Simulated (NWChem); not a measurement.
# C3H5O (SMILES O[C]1CC1): levels of theory compared

We compute a comparison of 3 runs (UHF/def2-SVP, UPBE/def2-SVP, UPBE0/def2-SVP) of C3H5O. 

The results are computed with NWChem 7.3.0.

### Step 1. Starting point

The species is C3H5O (9 atoms), typed as a doublet with charge 0. SMILES: `O[C]1CC1`. The coordinates come from a GFN2-xTB relaxation.

Bond lengths: O1–C2 1.362 Å, C2–C3 1.473 Å, C2–C4 1.471 Å, C3–C4 1.527 Å, O1–H5 0.965 Å, C3–H6 1.086 Å, C3–H7 1.081 Å, C4–H8 1.084 Å, C4–H9 1.080 Å. Some angles: O1–C2–C3 128.0°, O1–C2–C4 126.0°, C3–C2–C4 62.5°, C2–C3–C4 58.7°, C2–C4–C3 58.8°, C2–O1–H5 110.4°, C2–C3–H6 119.7°, C2–C3–H7 118.9°, C4–C3–H6 118.8°, C4–C3–H7 117.1°.

### Step 2. Energy and forces at UHF/def2-SVP (run 1)

The input, c3h5o.nw:

```
START c3h5o
TITLE "C3H5O"
memory total 2200 mb

GEOMETRY units angstroms noautosym nocenter noautoz
  O     -1.082030     0.659760    -1.341470
  C     -0.509170     0.576070    -0.109030
  C      0.848620     0.116720     0.229790
  C     -0.387810    -0.640910     0.707540
  H     -0.510180     1.149840    -1.945360
  H      1.472510    -0.332090    -0.537010
  H      1.412490     0.659820     0.974590
  H     -0.618650    -1.601160     0.261220
  H     -0.625780    -0.588060     1.759720
END

BASIS spherical bse
  * library def2-SVP
END

SCF
  doublet
  uhf
  thresh 1e-08
  maxiter 80
  noprint "final vectors analysis"
END

TASK scf gradient
```

On the command line:

```bash
nwchem c3h5o.nw > c3h5o.out
```

The program printed:

```text
Northwest Computational Chemistry Package (NWChem) 7.3.0
             --------------------------------------------------------

           Job information
           ---------------

    nwchem branch   = 7.3.0
    use scalapack   = T
    input           = c3h5o.nw
    prefix          = c3h5o.
    data base       = ./c3h5o.db
    status          = startup
    nproc           =        1

           Memory information
           ------------------

    heap     =     72089594 doubles =      550.0 Mbytes
    stack    =     72089599 doubles =      550.0 Mbytes
    global   =    144179200 doubles =     1100.0 Mbytes (distinct from heap & stack)
    total    =    288358393 doubles =     2200.0 Mbytes
    verify   = yes
    hardfail = no

[... 37 lines left out ...]
            Nuclear Dipole moment (a.u.)
[... 108 lines left out ...]
 1-e energy   =    -485.747391
[... 7 lines left out ...]
         Quadratically convergent UHF
[... 14 lines left out ...]
       Final UHF  results
[... 3 lines left out ...]
      One electron energy =   -488.748214197188
[... 1 line left out ...]
 Nuclear repulsion energy =    115.794132405928
[... 38 lines left out ...]
          Final beta eigenvalues
[... 102 lines left out ...]
                         UHF ENERGY GRADIENTS

    atom               coordinates                        gradient
                 x          y          z           x          y          z
   1 O      -2.044740   1.246766  -2.535011   -0.019567  -0.004490   0.000422
   2 C      -0.962192   1.088614  -0.206037    0.002325   0.000975   0.009016
   3 C       1.603659   0.220569   0.434240    0.001172   0.000377   0.002280
[... 5 lines of this table left out ...]
   9 H      -1.182553  -1.111272   3.325389    0.000946  -0.001179  -0.003344

                 ----------------------------------------
                 |  Time  |  1-e(secs)   |  2-e(secs)   |
                 ----------------------------------------
                 |  CPU   |       0.01   |       1.65   |
                 ----------------------------------------
                 |  WALL  |       0.01   |       1.65   |
                 ----------------------------------------

 Task  times  cpu:       19.3s     wall:       19.3s
 Total times  cpu:       19.3s     wall:       19.3s
```

Wall time 20 s (1 thread of Intel Xeon Platinum 8488C (Sapphire Rapids), shared host); peak memory 0.1 GiB.

### Step 3. Energy and forces at UPBE/def2-SVP (run 2)

The input, job.xyz:

```xyz
9
C3H5O
O     -1.082030     0.659760    -1.341470
C     -0.509170     0.576070    -0.109030
C      0.848620     0.116720     0.229790
C     -0.387810    -0.640910     0.707540
H     -0.510180     1.149840    -1.945360
H      1.472510    -0.332090    -0.537010
H      1.412490     0.659820     0.974590
H     -0.618650    -1.601160     0.261220
H     -0.625780    -0.588060     1.759720
```

The input, run.py:

```python
from ase.io import read
from ase.calculators.nwchem import NWChem

system = read('job.xyz')

calc = NWChem(
    label='job',
    theory='dft',
    memory='2200 mb',
    basis='def2-SVP',
    basispar='spherical bse',
    dft={'xc': 'xpbe96 cpbe96', 'mult': '2', 'grid': 'xfine', 'convergence': 'energy 1e-08', 'iterations': '100', 'mulliken': None},
)
system.calc = calc

forces = system.get_forces()
print("Total energy (eV):", round(system.get_potential_energy(), 6))
print("forces (eV/A):")
for s, f in zip(system.symbols, forces):
    print(f"{s:2s} {f[0]:10.5f} {f[1]:10.5f} {f[2]:10.5f}")
```

On the command line:

```bash
export ASE_NWCHEM_COMMAND="nwchem PREFIX.nwi > PREFIX.nwo"
python run.py
```

The program printed:

```text
Total energy (eV): -5226.274631
forces (eV/A):
O    -0.53422   -0.60657    0.34880
C    -0.02052    0.33692   -0.23896
C    -0.18193    0.13354   -0.13015
C    -0.21268    0.30272   -0.31511
H     0.43030    0.38582   -0.14938
H     0.34890   -0.37924   -0.53566
H     0.46383    0.43025    0.57886
H    -0.09642   -0.65234   -0.39682
H    -0.19726    0.04885    0.83844
```

The calculator wrote job.nwi:

```
title "job"

permanent_dir job

scratch_dir job

start job

geometry units angstrom nocenter noautosym noautoz
  O  -1.0820300000000000e+00 6.5976000000000001e-01 -1.3414699999999999e+00
  C  -5.0917000000000001e-01 5.7606999999999997e-01 -1.0903000000000000e-01
  C  8.4862000000000004e-01 1.1672000000000000e-01 2.2978999999999999e-01
  C  -3.8780999999999999e-01 -6.4090999999999998e-01 7.0753999999999995e-01
  H  -5.1017999999999997e-01 1.1498400000000000e+00 -1.9453600000000000e+00
  H  1.4725100000000000e+00 -3.3209000000000000e-01 -5.3700999999999999e-01
  H  1.4124900000000000e+00 6.5981999999999996e-01 9.7458999999999996e-01
  H  -6.1865000000000003e-01 -1.6011599999999999e+00 2.6122000000000001e-01
  H  -6.2578000000000000e-01 -5.8806000000000003e-01 1.7597200000000000e+00
end

memory 2200 mb

basis spherical bse noprint
   * library def2-SVP
end

dft
  xc xpbe96 cpbe96
  mult 2
  grid xfine
  convergence energy 1e-08
  iterations 100
  mulliken
end

task dft gradient
```

job.nwo:

```text
Northwest Computational Chemistry Package (NWChem) 7.3.0
             --------------------------------------------------------

           Job information
           ---------------

    nwchem branch   = 7.3.0
    use scalapack   = T
    input           = job.nwi
    prefix          = job.
    data base       = job/job.db
    status          = startup
    nproc           =        1

           Memory information
           ------------------

    heap     =     72089594 doubles =      550.0 Mbytes
    stack    =     72089599 doubles =      550.0 Mbytes
    global   =    144179200 doubles =     1100.0 Mbytes (distinct from heap & stack)
    total    =    288358393 doubles =     2200.0 Mbytes
    verify   = yes
    hardfail = no

[... 127 lines left out ...]
          Convergence on energy requested:  1.00D-08
[... 23 lines left out ...]
          Convergence Information
[... 30 lines left out ...]
 1-e energy   =    -485.747391
[... 54 lines left out ...]
      One electron energy =     -489.153358599554
[... 8 lines left out ...]
                    DFT Final Alpha Molecular Orbital Analysis
[... 1274 lines left out ...]
          Convergence on gradient requested:  5.00D-04
[... 24 lines left out ...]
          total energy or number of iterations.
[... 26 lines left out ...]
                         DFT ENERGY GRADIENTS

    atom               coordinates                        gradient
                 x          y          z           x          y          z
   1 O      -2.044740   1.246766  -2.535011    0.010389   0.011796  -0.006783
   2 C      -0.962192   1.088614  -0.206037    0.000399  -0.006552   0.004647
   3 C       1.603659   0.220569   0.434240    0.003538  -0.002597   0.002531
[... 5 lines of this table left out ...]
   9 H      -1.182553  -1.111272   3.325389    0.003836  -0.000950  -0.016305

                 ----------------------------------------
                 |  Time  |  1-e(secs)   |  2-e(secs)   |
                 ----------------------------------------
                 |  CPU   |       0.01   |       1.59   |
                 ----------------------------------------
                 |  WALL  |       0.01   |       1.59   |
                 ----------------------------------------

 Task  times  cpu:       89.3s     wall:       89.3s
 Total times  cpu:       89.3s     wall:       89.3s
```

It took 91 s on 1 thread of Intel Xeon Platinum 8488C (Sapphire Rapids), shared host; peak memory 0.14 GiB.

### Step 4. Energy and forces at UPBE0/def2-SVP (run 3)

The input, calc.nw:

```
start calc
title "C3H5O PBE0"
memory total 2200 mb

geometry units atomic noautosym nocenter noautoz
 O   -2.04474036   1.24676571  -2.53501090
 C   -0.96219185   1.08861453  -0.20603684
 C    1.60365938   0.22056883   0.43424017
 C   -0.73285469  -1.21114437   1.33705682
 H   -0.96410047   2.17288269  -3.67619761
 H    2.78264062  -0.62755915  -1.01480183
 H    2.66921925   1.24687909   1.84170818
 H   -1.16907907  -3.02575388   0.49363426
 H   -1.18255281  -1.11127234   3.32538886
end

basis spherical bse
 * library def2-SVP
end

dft
 xc pbe0
 mult 2
 grid xfine
 convergence energy 1e-08
 iterations 100
 mulliken
end

task dft gradient
```

On the command line:

```bash
nwchem calc.nw > calc.out
```

The program printed:

```text
Northwest Computational Chemistry Package (NWChem) 7.3.0
             --------------------------------------------------------

           Job information
           ---------------

    nwchem branch   = 7.3.0
    use scalapack   = T
    input           = calc.nw
    prefix          = calc.
    data base       = ./calc.db
    status          = startup
    nproc           =        1

           Memory information
           ------------------

    heap     =     72089594 doubles =      550.0 Mbytes
    stack    =     72089599 doubles =      550.0 Mbytes
    global   =    144179200 doubles =     1100.0 Mbytes (distinct from heap & stack)
    total    =    288358393 doubles =     2200.0 Mbytes
    verify   = yes
    hardfail = no

[... 140 lines left out ...]
          Convergence on energy requested:  1.00D-08
[... 25 lines left out ...]
          Convergence Information
[... 30 lines left out ...]
 1-e energy   =    -485.747376
[... 54 lines left out ...]
      One electron energy =     -489.129177630504
[... 8 lines left out ...]
                    DFT Final Alpha Molecular Orbital Analysis
[... 1274 lines left out ...]
          Convergence on gradient requested:  5.00D-04
[... 26 lines left out ...]
          total energy or number of iterations.
[... 26 lines left out ...]
                         DFT ENERGY GRADIENTS

    atom               coordinates                        gradient
                 x          y          z           x          y          z
   1 O      -2.044740   1.246766  -2.535011   -0.002048   0.006704  -0.009558
   2 C      -0.962192   1.088615  -0.206037   -0.000103  -0.000489   0.009402
   3 C       1.603659   0.220569   0.434240    0.006958  -0.001312   0.002445
[... 5 lines of this table left out ...]
   9 H      -1.182553  -1.111272   3.325389    0.002474  -0.001159  -0.010867

                 ----------------------------------------
                 |  Time  |  1-e(secs)   |  2-e(secs)   |
                 ----------------------------------------
                 |  CPU   |       0.01   |       1.52   |
                 ----------------------------------------
                 |  WALL  |       0.01   |       1.52   |
                 ----------------------------------------

 Task  times  cpu:       88.2s     wall:       88.2s
 Total times  cpu:       88.3s     wall:       88.3s
```

Wall time 89 s (1 thread of Intel Xeon Platinum 8488C (Sapphire Rapids), shared host); peak memory 0.14 GiB.

### Step 5. Overview of the runs

| run | level | SCF iteration cap | module | integration grid | energy (Eh) | dipole moment (D) | ⟨S²⟩ | largest force (eV/Å) | wall time |
| --- | --- | --- | --- | --- | --- | --- | --- | --- | --- |
| 1 | UHF/def2-SVP | 80 | scf | – | -191.133087 | 1.73 | 0.759 | 1.153 | 20 s |
| 2 | UPBE/def2-SVP | 100 | dft | xfine | -192.062052 | 1.59 | 0.752 | 0.880 | 91 s |
| 3 | UPBE0/def2-SVP | 100 | dft | xfine | -192.080070 | 1.64 | 0.753 | 0.611 | 89 s |

### Step 6. Outcome

```
                                 quantity          value
                      run 3: total energy  -192.08007 Eh
                     run 3: dipole moment         1.64 D
run 3: HOMO energy (highest over α and β)       -5.38 eV
 run 3: LUMO energy (lowest over α and β)       -0.83 eV
                              run 3: ⟨S²⟩          0.753
          run 3: largest force on an atom     0.611 eV/Å
```

What this shows: The dipole moment runs from 1.59 D (UPBE/def2-SVP) to 1.73 D (UHF/def2-SVP). Totals of different functionals can't be ranked against each other. All runs together took 3.3 min, the longest 91 s.
